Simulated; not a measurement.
in.yaml

```yaml
crystal:
  periodic: [false, false, false]
  atoms:
    - {symbol: Se, position_ang: [0.000000, 0.000000, 0.000000]}
    - {symbol: Na, position_ang: [0.000000, 0.000000, 2.604000]}
basis:
  gaussian: {orbitals: def2-SVPD}
total_charge: 1
correlation: {active_space: {window: {electrons: 2, orbitals: 3}}}
output: {forces: true}
```

```sh
$ dft run in.yaml --threads 1 --pin off --events-out ev --progress --plain --max-ram 2393MiB
```

The program prints:

```
550 factors; integrals over basis functions are off by at most 6.0e-4 eV
mean field evaluation 1: about -69690.1098 eV, gradient 1.4e1 eV
mean field evaluation 2: about -69690.1282 eV, gradient 1.4e1 eV
mean field evaluation 4: about -69690.5195 eV, gradient 4.4e-1 eV
mean field evaluation 8: about -69690.5217 eV, gradient 5.7e-4 eV
mean field evaluation 16: about -69690.5217 eV, gradient 6.0e-3 eV
mean field evaluation 32: about -69689.4660 eV, gradient 8.5e-1 eV
mean field evaluation 64: about -69690.5206 eV, gradient 2.0e-1 eV
mean field -69690.52169556 eV, -2561.0794343797 hartree, gradient 5.6e-6 eV, S^2 0.000000; 7 other end points of the search recorded, 0 dependent functions left out
reference -69690.52169556 eV, -2561.0794343797 hartree; 22, 22 occupied and 37, 37 virtual orbitals, 550 factors
state -69691.23467871 eV, -2561.1056360270 hartree
the calculation of the forces begins
Total energy: -69691.23467871 eV, -2561.1056360270 hartree
Atom 0 at     0.000000     0.000000     0.000000 Å, force    -0.000000    -0.000000    -1.363758 eV/Å
Atom 1 at     0.000000     0.000000     2.604000 Å, force     0.000000     0.000000     1.363758 eV/Å
Dipole moment:    -0.000000    -0.000000     1.576948 e Å
```

Natural occupations: 1.1191 0.8771 0.0038.

Forces (eV/Å):
```
Se   0.000  0.000 -1.364
Na   0.000  0.000  1.364
```

Ran on 1 thread of AMD EPYC 7B13, shared host: 5.5 s wall, 0.14 GiB peak host memory.
